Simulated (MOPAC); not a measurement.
MOPAC input (AM1):

```
AM1 FORCE THERMO(298,298) PRECISE LET CHARGE=-1 GEO-OK AUX(PRECISION=9) THREADS=1
HS

S     0.00000000 1    0.00000000 1   -0.05921404 1
H     0.00000000 1   -0.00000000 1    1.24965751 1
```

From the last part of the output:

```
     H    2   2.712735   2.712735

          HEAT OF FORMATION =     -11.868724 KCALS/MOLE

          ZERO POINT ENERGY       3.103 KCAL/MOL

           NORMAL COORDINATE ANALYSIS (Total motion = 1 Angstrom)

   Root No.       1

                 1 Sig

                2170.7

           1   -0.0305
           2    0.0000
           3    0.0000
           4    0.9695
           5   -0.0000
           6   -0.0000

           MASS-WEIGHTED COORDINATE ANALYSIS (NORMAL COORDINATES)

   Root No.       1

                 1 Sig

                2170.7

           1   -0.1746
           2    0.0000
           3    0.0000
           4    0.9846
           5   -0.0000
           6   -0.0000

          DESCRIPTION OF VIBRATIONS

 VIBRATION          1    1Sig        ATOM PAIR     ENERGY CONTRIBUTION    RADIAL
 FREQUENCY          2170.66         S 1 -- H 2        +100.0% (100.0%)    100.0%
 TRANSITION DIPOLE   0.1454
 TRAVEL (Ang.)       0.1783
 REDUCED MASS        0.9772
 EFFECTIVE MASS      1.3131
 FORCE CONSTANT      2.7127

      SYMMETRY NUMBER FOR POINT-GROUP C*v =  1

          SYSTEM IS A GROUND STATE

 HS

          MOLECULE IS LINEAR

          THERE ARE  1 GENUINE VIBRATIONS IN THIS SYSTEM
          THIS THERMODYNAMICS CALCULATION IS LIMITED TO
          MOLECULES WHICH HAVE NO INTERNAL ROTATIONS

                    CALCULATED THERMODYNAMIC PROPERTIES
                                          *
   TEMP. (K)   PARTITION FUNCTION   H.O.F.    ENTHALPY  HEAT CAPACITY ENTROPY
                                   KCAL/MOL   CAL/MOLE    CAL/K/MOL  CAL/K/MOL

 298.00  VIB.     0.1000D+01                     0.1743     0.0061     0.0006
         ROT.     0.2057D+02                   592.1869     1.9872     7.9960
         INT.     0.2057D+02                   592.3612     1.9933     7.9966
         TRA.     0.1838D+27                  1480.4672     4.9680    36.4172
         TOT.                      -11.869    2072.8284     6.9613    44.4138

   *: NOTE: HEATS OF FORMATION ARE RELATIVE TO THE
            ELEMENTS IN THEIR STANDARD STATE AT 298K
              (=  Standard Enthalpy of Formation).

            Hvib:  Zero-point energy is not included.
                   frequencies of less than zero cm-1 are not included.
            Hrot = (3/2)RT
            Htra = (3/2)RT + pV = (5/2)RT

            Heat capacity is Cp, not Cv

          For more information, see: HTTP://OpenMOPAC.net/Manual/thermochemistry.html

           FORCE CONSTANT IN CARTESIAN COORDINATES (Millidynes/A)

    ATOM   CHEMICAL       X               Y               Z
   NUMBER   SYMBOL  FORCE CONSTANT  FORCE CONSTANT  FORCE CONSTANT

      1       S        2.712735       -0.000841       -0.000841
      2       H        2.712735       -0.000841       -0.000841

 **********************
 *                    *
 * JOB ENDED NORMALLY *
 *                    *
 **********************

 == MOPAC DONE ==
```

The dipole moment of an ion depends on the origin.
